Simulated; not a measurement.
**C2H6 ··· N2**

The pair of C2H6 (SMILES CC, atoms 1–8) and N2 (SMILES N#N, atoms 9–10), both closed shells, in one local arrangement (a lower one may exist), relaxed at PBE0-D4/def2-TZVP:

```csv
atom,x (Å),y (Å),z (Å)
C1,-0.3709,-0.7263,-0.5258
C2,0.2079,0.6102,-0.9554
H3,0.3500,-1.3060,0.0558
H4,-1.2622,-0.5949,0.0926
H5,-0.6574,-1.3319,-1.3889
H6,-0.5126,1.1867,-1.5404
H7,1.1006,0.4784,-1.5714
H8,0.4909,1.2197,-0.0938
N9,0.6823,-0.1777,3.0152
N10,-0.0285,0.6415,2.9119
```

Basis: def2-TZVPPD, with def2-QZVPPD for the basis limit; cores frozen in the correlated methods. B3LYP uses VWN-RPA correlation. Extrapolation: Hartree–Fock as exp(−7.88 √X), correlation as X^−2.97. Interaction energies count from these two fragments, frozen as in the pair, with the counterpoise correction; negative means bound.

Problem. What is the interaction energy by CCSD(T) at an estimated basis limit (MP2 extrapolated from triple and quadruple zeta, plus CCSD(T) − MP2 in triple zeta)? (To be estimated.)

Solution. Computed: -2.6 kJ/mol. Hartree–Fock alone gives 1.9 kJ/mol at the basis limit, so without correlation the pair would not bind at this distance. It counts from the two fragments frozen as in the pair.

The same quantity by other methods in triple zeta, and each one's difference from that estimate:
```
   method  E_int (kJ/mol)  difference
   PBE-D4            -2.7        -0.1
revPBE-D4             0.3         2.9
  BLYP-D4            -0.2         2.4
r2SCAN-D4            -2.2         0.4
   B97M-V            -2.5         0.1
  PBE0-D4            -2.4         0.2
 B3LYP-D4            -1.2         1.4
 HSE06-D4            -2.4         0.2
  wB97X-V            -2.9        -0.3
  wB97M-V            -2.5         0.2
   B2PLYP            -0.1         2.5
       HF             1.9         4.5
      MP2            -2.7        -0.1
     CCSD            -1.6         1.0
  CCSD(T)            -2.3         0.3
```
Differences are method less estimate.

Problem. Which atoms make the shortest contact between the fragments?

Solution. H8 and N10, 3.10 Å apart.

Basis-set superposition shift (counterpoise-corrected less uncorrected): CCSD(T) 1.2; MP2 1.2; HF 0.1; PBE0-D4 0.1; wB97M-V 0.2 kJ/mol.

No T1 diagnostic of these runs exceeds 0.014.

For scale, one of the runs: CCSD(T)/def2-TZVPPD, 250 basis functions, launched by `dft run in.yaml --threads 4 --pin off --events-out ev --progress --plain --max-ram 9574MiB`. The run took 48 s on 4 CPU threads of an Intel Xeon Platinum 8488C (shared host), with 5.6 GiB of host memory at its peak.
